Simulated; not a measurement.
**Sb₂Os (Pnnm, No. 58)**

All values below come from dielectric-dependent PBEsol hybrid (PAW).

Numerical settings: plane-wave cutoff 460 eV, 4×4×8 k mesh (along the axes of the cell as run), Fermi–Dirac smearing 0.01 eV, no spin polarisation, scalar-relativistic PAW data made under PBE.

Cell (measured lattice):

```yaml
crystal:
  lattice:
    - [5.93810, 0.00000, 0.00000]
    - [0.00000, 6.69610, 0.00000]
    - [0.00000, 0.00000, 3.20440]
  atoms:
    - { symbol: Os, position: [0.00000, 0.00000, 0.00000] }
    - { symbol: Os, position: [0.50000, 0.50000, 0.50000] }
    - { symbol: Sb, position: [0.18045, 0.35889, 0.00000] }
    - { symbol: Sb, position: [0.81955, 0.64111, 0.00000] }
    - { symbol: Sb, position: [0.68045, 0.14111, 0.50000] }
    - { symbol: Sb, position: [0.31955, 0.85889, 0.50000] }
```

- band gap: 0.52 eV
- smallest direct gap on the k points sampled: 1.02 eV
- Γ–Γ gap: 2.87 eV

Note: cell and atoms aren't relaxed at this level (largest force component 0.11 eV/Å, pressure -0.6 GPa).

Spin–orbit coupling is not included; with these elements it can move the gap by several tenths of an eV or more.

Static lattice: no zero-point or thermal effects.

Cost on a shared machine: around 22 core-minutes (rough).

The program is a quantum-chemistry and plane-wave code.
